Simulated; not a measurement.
Born–Oppenheimer molecular dynamics of ClH$_{4}$NSi (7 atoms, charge 0, multiplicity 1). It goes on from the last frame of an earlier run, with new velocities.

Level of theory: RKS CAM-B3LYP-D4/STO-3G.

- ensemble: NVT, Langevin thermostat
- time step: 1 fs
- steps asked: 150
- set temperature: 50 K
- friction: 0.05 /fs
- seed: 527730

First frame:

```xyz
7
Properties=species:S:1:pos:R:3
Si -0.169 0.049 -0.273
N -0.339 0.590 1.322
H -1.304 0.774 1.739
H 0.084 -0.169 1.985
H 1.155 -0.017 -0.702
H -1.057 1.086 -1.052
Cl -0.761 -1.843 -0.688
```

Q: What does the run give?

A: The run went to its last step.

* steps done: 150
* time covered: 150 fs
* mean temperature over the second half: 52 K
* spread of the potential energy over the second half: 0.9 meV per atom
* mean potential energy of the second half above the start: -81.9 meV per atom

A run of 0.15 ps of so small a system gives no equilibrium averages. Limits of this set-up: minimal basis.

Q: What happens to the structure?

A: The same pairs are bonded in the first frame and the last. Pairs count as bonded within 1.25 times the sum of covalent radii (0.12 Å more for H–H). Another seed would give other details.

Q: How do temperature and energy run in time?

A: 
```csv
time (fs),T (K),potential energy less start (eV)
0,43,0.000
13,141,-0.402
26,88,-0.489
39,81,-0.539
52,77,-0.570
65,71,-0.564
78,47,-0.577
91,56,-0.574
104,56,-0.561
117,35,-0.575
130,70,-0.576
143,46,-0.584
```

Run time: 2.8 min on 1 thread of Arm Neoverse V1 (shared host), peak memory 0.086 GiB.
